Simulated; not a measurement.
Borazine (`B1NBNBN1`). The species carries charge 0 and has multiplicity 1.

Z-matrix (Å, degrees):
```
B
N 1 1.425
N 1 1.425 2 117.1
H 1 1.197 2 121.4 3 180.0
B 2 1.425 1 122.9 3 0.0
H 2 1.006 1 118.6 3 -180.0
B 3 1.425 1 122.9 2 -0.0
H 3 1.006 1 118.6 2 180.0
N 5 1.425 2 117.1 1 -0.0
H 5 1.197 2 121.4 1 180.0
H 7 1.197 3 121.4 1 -180.0
H 9 1.006 5 118.6 2 -180.0
```

Problem. What are the harmonic wavenumbers in cm⁻¹ at PBE0-D4/def2-TZVP (finite differences of forces, unscaled)? (An estimate is asked.)

Solution. Computed: 284, 284, 399, 524, 524, 716, 716, 731, 865, 922, 922, 931, 947, 947, 959, 1039, 1082, 1082, 1268, 1312, 1404, 1404, 1498, 1498, 2614, 2614, 2624, 3659, 3661, 3661.

Problem. Is this a minimum?

Solution. Yes, all 30 modes are real.

Problem. Give the ideal-gas thermochemistry at 298.15 K and 1 bar (rigid rotor, harmonic oscillator; point group D3h, symmetry number 6).

Solution. Zero-point energy 245.8 kJ/mol; H(298) − E = 262.0 kJ/mol; entropy 287.1 J/(mol·K), of which translation 163.6, rotation 93.2, vibration 30.3; G(298) − E = 176.4 kJ/mol.

Problem. And at 400, 500, 600, 800 and 1000 K?

Solution. 
```
T (K)  H − E (kJ/mol)  S (J/mol/K)  G − E (kJ/mol)
  400           273.1        319.1           145.5
  500           286.9        349.6           112.1
  600           302.8        378.6            75.6
  800           339.4        431.1            -5.5
 1000           380.7        477.1           -96.4
```

Problem. Rotational constants (cm⁻¹)?

Solution. 0.1782, 0.1782, 0.08912.

Wall times of runs on this molecule (12 atoms): PBE0-D4/def2-TZVP relaxation, 8.5 s; PBE0-D4/def2-TZVP vibrational analysis, 91 s. They ran on 4 threads of Intel Xeon 6975P-C. The hosts were shared with other jobs. The program was a development build.
